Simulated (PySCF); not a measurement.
PySCF input:

```python
from pyscf import gto, scf, dft

mol = gto.M(
    atom='''
    S     0.00640256    0.00047292    0.29069695
    O    -0.02787847    1.30229518   -0.29234333
    O     0.01507336   -1.30324101   -0.28905056
    ''',
    basis='def2-tzvpd',
    charge=1,
    spin=1,
    verbose=4,
)

mf = dft.UKS(mol, xc='pw6b95').density_fit(auxbasis='def2-universal-jkfit')
mf.grids.level = 3
mf.conv_tol = 1e-9
mf.max_cycle = 100
mf.max_memory = 1500
mf.kernel()
if not mf.converged:
    mf = mf.newton()
    mf.kernel(mf.make_rdm1())
for _ in range(2):
    mo, _, stable, _ = mf.stability(return_status=True)
    if stable:
        break
    mf.kernel(mf.make_rdm1(mo, mf.mo_occ))
mf.analyze()
```

Q: What final total energy does it print?

A: -548.74299 Eh (PW6B95/def2-TZVPD).
